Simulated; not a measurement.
`C#C/N=C\C` → `N#CC1CC1`  (isomerisation)

Isolated molecules relaxed with PBE0-D4/def2-TZVP; ΔE leaves out vibrations. CCSD(T)/CBS is the MP2 limit (def2-TZVPP, def2-QZVPP) plus CCSD(T) − MP2 in def2-TZVPP, frozen cores. This one scheme is used for every species. DFT in def2-TZVPP. B3LYP here is the variant with VWN-RPA as its local correlation; programs differ in this. HSE06 is defined as in plane-wave codes.

Task: Is it downhill or uphill in electronic energy at CCSD(T)/CBS, and by how much? (Best estimate.)

Result: the program gave: Downhill: ΔE = -133.4 kJ/mol.

Task: What do these levels give: PBE-D4, revPBE-D4, r2SCAN-D4, B3LYP-D4, ωB97X-V, r2SCAN, B3LYP, r2SCANh, HSE06, RPA@PBE/def2-TZVPP, CCSD(T)/def2-SVP, CCSD/CBS(def2)? (Best estimate.)

Result: the program gave: PBE-D4 -119.8, revPBE-D4 -120.2, r2SCAN-D4 -126.3, B3LYP-D4 -114.5, ωB97X-V -148.5, r2SCAN -126.5, B3LYP -115.3, r2SCANh -131.4, HSE06 -134.9, RPA@PBE/def2-TZVPP -146.2, CCSD(T)/def2-SVP -148.5, CCSD/CBS(def2) -138.4 kJ/mol.

Largest T1 diagnostic among the species: 0.014.

Leaving LDA and LC-ωPBE aside and taking each functional with its dispersion term where it has one, the values, not all of them listed here, spread over 49.1 kJ/mol, from PBE-QIDH to BLYP-D4. From PBE to PBE0 (25 % exact exchange), in def2-TZVPP and without D4, ΔE moves by −15.6 kJ/mol.

Wall-clock times of runs on species here (10 atoms): BLYP-D4/def2-TZVPP single point (2 runs), 1.1 to 2.3 s each; PBE0-D4/def2-TZVPP single point (2 runs), 1.5 to 3.2 s each; PBE0-D4/def2-TZVP relaxation (2 runs), 11 to 30 s each; PBE0-D4/def2-TZVP vibrational analysis (2 runs), 76 s to 2.6 min each. They ran on 2 to 4 threads of Arm Neoverse V2. The hosts were shared with other jobs. The program was a development build.
